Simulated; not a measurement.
Bonds to the group Y in football cage [(HSn)11(YSn)O14(OH)6]2+, five-coordinate site. Isolated molecules, 0 K electronic values unless said otherwise. Each species was relaxed from one start; no search for lower structures was made at this level. In the def2 sets, heavy atoms carry core potentials. Quantity: electronic energy of homolysis of the metal–ligand bond (relaxed doublet parts, no counterpoise, zero-point or spin–orbit term). Level 1: PBE-D3(BJ)/def2-SVP. Level 2: PBE0-D3(BJ)/def2-SVP // PBE-D3(BJ)/def2-SVP. In def2-SVP the basis set superposition error makes bonds too strong.

```tsv
case	level 1 (kcal/mol)	level 2 (kcal/mol)
cyclopentyl: football cage [(HSn)11(cyclopentylSn)O14(OH)6]2+, five-coordinate site	68.3	70.5
ethyl: football cage [(HSn)11(ethylSn)O14(OH)6]2+, five-coordinate site	71.0	73.3
2,2,2-trifluoroethyl: football cage [(HSn)11(2,2,2-trifluoroethylSn)O14(OH)6]2+, five-coordinate site	71.7	73.7
but-3-enyl: football cage [(HSn)11(but-3-enylSn)O14(OH)6]2+, five-coordinate site	72.2	74.4
methyl: football cage [(HSn)11(methylSn)O14(OH)6]2+, five-coordinate site	73.8	withheld
phenyl: football cage [(HSn)11(phenylSn)O14(OH)6]2+, five-coordinate site	82.8	86.6
```

Problem. Fit level 2 = a + b·x to the 5 complete rows by least squares, with x = level 1 in kcal/mol. Give a, b and the rms residual, and predict the withheld value.

Solution. Means of the 5 rows: x̄ = 73.2, ȳ = 75.7 kcal/mol. Σ(x − x̄)² = 124.26 and Σ(x − x̄)(y − ȳ) = 139.7, so b = 1.124 and a = ȳ − b·x̄ = -6.58 kcal/mol. The rms residual is 0.22 kcal/mol. At x = 73.8 the line gives 76.4 kcal/mol. The run for methyl: football cage [(HSn)11(methylSn)O14(OH)6]2+, five-coordinate site gave 76.2 kcal/mol, so the line is off by 0.2 kcal/mol, within twice the rms residual.

Codes: unnamed code.
